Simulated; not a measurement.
C3H6O3 can be A, `C1OCOCO1`, or B, `COC(O)C=O`.

Computed with an electronic-structure code on PBE0-D4/def2-TZVP structures; ΔE is electronic, products minus reactants. CCSD(T)/CBS is the MP2 limit (def2-TZVPP, def2-QZVPP) plus CCSD(T) − MP2 in def2-TZVPP, frozen cores. Functionals use def2-TZVPP. B3LYP here is the variant with VWN-RPA as its local correlation; programs differ in this. One conformer a species, not always the lowest.

A:

Z-matrix (Å, degrees):
```
C
O 1 1.404
O 1 1.404 2 110.9
H 1 1.097 2 106.1 3 121.4
H 1 1.097 2 111.6 3 -118.1
C 2 1.398 1 110.4 3 31.9
C 3 1.398 1 110.4 2 31.7
O 6 1.407 2 110.7 1 -67.1
H 6 1.100 2 110.3 1 54.7
H 6 1.090 2 107.7 1 175.0
H 7 1.089 3 107.7 1 175.1
H 7 1.100 3 110.3 1 54.7
```

B:

Z-matrix (Å, degrees):
```
C
O 1 1.411
H 1 1.093 2 111.2
H 1 1.098 2 110.8 3 -121.5
H 1 1.089 2 107.0 3 119.6
C 2 1.395 1 113.2 3 62.2
C 6 1.522 2 104.0 1 172.9
O 6 1.378 2 114.4 1 -65.9
H 6 1.104 2 109.6 1 55.4
O 7 1.198 6 121.4 2 120.5
H 7 1.105 6 116.1 2 -57.4
H 8 0.969 6 106.8 2 -99.6
```

(1) Which isomer does CCSD(T)/CBS put lower? Give the gap. (Best estimate.)

(2) Give E(B) − E(A) in kcal/mol with CCSD/def2-TZVPP, B3LYP-D4, PBE-D4, PBE0-D4, B2PLYP, ωB97M-V, r2SCAN-D4. (Estimate.)

Largest T1 diagnostic: 0.014.

Results:

(1) Computed: B, by 6.1 kcal/mol.

(2) Computed: CCSD/def2-TZVPP -5.5, B3LYP-D4 -7.8, PBE-D4 -6.8, PBE0-D4 -3.9, B2PLYP -7.9, ωB97M-V -5.5, r2SCAN-D4 -5.3. None reverses the order clearly.

From PBE to PBE0 (25 % exact exchange), in def2-TZVPP and without D4, E(B) − E(A) moves by +3.0 kcal/mol. The D4 term adds +0.9 kcal/mol with B3LYP and +0.4 kcal/mol with PBE0; it sums over pairs of atoms, weighted by their polarisabilities, and B3LYP, whose exchange is more repulsive, gets the larger term.

Wall-clock times of runs on species here (12 atoms): PBE-D4/def2-TZVPP single point (2 runs), 3 to 3.8 s each on 2 to 4 threads; r2SCAN-D4/def2-TZVPP single point (2 runs), 5 to 6.5 s each on 2 to 4 threads; MP2/def2-QZVPP single point (2 runs), 5 to 30 s each on 2 to 4 threads, plus one NVIDIA H100 GPU for one of the runs; CCSD(T)/def2-TZVPP single point (2 runs), 6.5 s to 5.2 min each on 2 to 4 threads, plus one NVIDIA H100 GPU for one of the runs. They ran on AMD EPYC 7R13 or Arm Neoverse V2. The hosts and some GPUs were shared, and the program was a development build.
